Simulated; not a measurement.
# H3OPS: interaction energy of a dimer with the counterpoise correction

How strongly do two molecules of H3OPS bind, and how much of that is basis error? A script is to give the interaction energy of a dimer with the counterpoise correction; the system is H3OPS. SMILES: OPS.

Program: an electronic-structure code, driven from Python. Level of theory: B3LYP/def2-SVP. These are calculated values, not measurements.

## (1) Starting point

Bond lengths: O1–P2 1.579 Å, P2–S3 2.084 Å, O1–H4 0.921 Å, P2–H5 1.434 Å, S3–H6 1.379 Å. Angles: O1–P2–S3 93.7°, O1–P2–H5 98.3°, S3–P2–H5 98.9°, P2–O1–H4 110.0°, P2–S3–H6 97.1°.

The script holds or builds the structure itself.

## (2) Script

File h3ops_dimer.py:

```python
import dft as az

FIRST = [
    ("O", (-1.407, 0.3541, -0.5169)),
    ("P", (-0.049, 0.8527, 0.1156)),
    ("S", (0.5777, -1.0691, 0.6226)),
    ("H", (-1.6892, -0.4135, -0.0932)),
    ("H", (0.6968, 1.0151, -1.0988)),
    ("H", (1.8707, -0.7392, 0.9707)),
]
SECOND = [
    ("O", (0.7715, -1.7137, -2.1594)),
    ("P", (0.3908, -2.4377, -3.5098)),
    ("S", (-1.5441, -2.8887, -2.8806)),
    ("H", (0.3043, -2.087, -1.4588)),
    ("H", (0.1019, -1.2722, -4.2943)),
    ("H", (-2.0231, -3.318, -4.1005)),
]

def energy(atoms, ghosts=()):
    molecule = az.Crystal.molecule()
    for symbol, xyz in atoms:
        molecule = molecule.atom(symbol, xyz)
    calc = (
        molecule.calculation()
        .basis(gaussian="def2-SVP")
        .functional("B3LYP")
    )
    deck = calc.input()
    if ghosts:
        deck = deck.set(az.key.basis.gaussian.ghost_atoms, [{"symbol": s, "position_ang": list(xyz)} for s, xyz in ghosts])
    return az.Session.from_dict(deck).plan().execute().report["free_energy_ev"]


def main() -> None:
    both = energy(FIRST + SECOND)
    alone = energy(FIRST) + energy(SECOND)
    ghosted = energy(FIRST, SECOND) + energy(SECOND, FIRST)
    print(f"dimer {both:.6f} eV")
    print(f"interaction, uncorrected   {96.485332 * (both - alone):8.3f} kJ/mol")
    print(f"interaction, counterpoise  {96.485332 * (both - ghosted):8.3f} kJ/mol")
    print(f"basis-set superposition    {96.485332 * (alone - ghosted):8.3f} kJ/mol")


if __name__ == "__main__":
    main()
```

## (3) Launch

Launch:

```bash
> python h3ops_dimer.py
```

The log of the run:

```text
dimer -44425.281163 eV
interaction, uncorrected      3.233 kJ/mol
interaction, counterpoise    15.027 kJ/mol
basis-set superposition      11.795 kJ/mol
```

It took 18 s on 1 thread of Arm Neoverse V1, shared host; peak memory 0.37 GiB.

## (4) The runs side by side

One row for each of the 5 runs:

| run | system | ghost atoms | energy (eV) | SCF cycles | CPU time (s) |
| --- | --- | --- | --- | --- | --- |
| 1 | H6O2P2S2 | not set | -44425.2812 | 17 | 6.2 |
| 2 | H3OPS | not set | -22212.6573 | 17 | 1.4 |
| 3 | H3OPS | not set | -22212.6573 | 16 | 1.4 |
| 4 | H3OPS | a list of 6 | -22212.7156 | 15 | 3.9 |
| 5 | H3OPS | a list of 6 | -22212.7213 | 15 | 4.3 |

Totals carry meaning only in balanced differences at one level of theory.

## (5) Outcome

```
                        quantity          value
 interaction energy, uncorrected   3.233 kJ/mol
interaction energy, counterpoise  15.027 kJ/mol
                   runs compared              5
```

What this shows: The pair is unbound at this geometry and level. Uncorrected it is 3.233 kJ/mol, with the counterpoise correction 15.027 kJ/mol; the difference, 11.79 kJ/mol, is the superposition error. The pose is repulsive. Reading the output:
- The dimer is a generated trial pose of unrelaxed monomers, not a minimum, so the figure is no binding energy, and the basis set is small.
- b3lyp holds the VWN-RPA fit, as in Gaussian; the form of ORCA and Turbomole is b3lyp5.
- This level lacks the dispersion part of the attraction (electrostatics and induction are there), which can decide the sign where the interaction is weak.
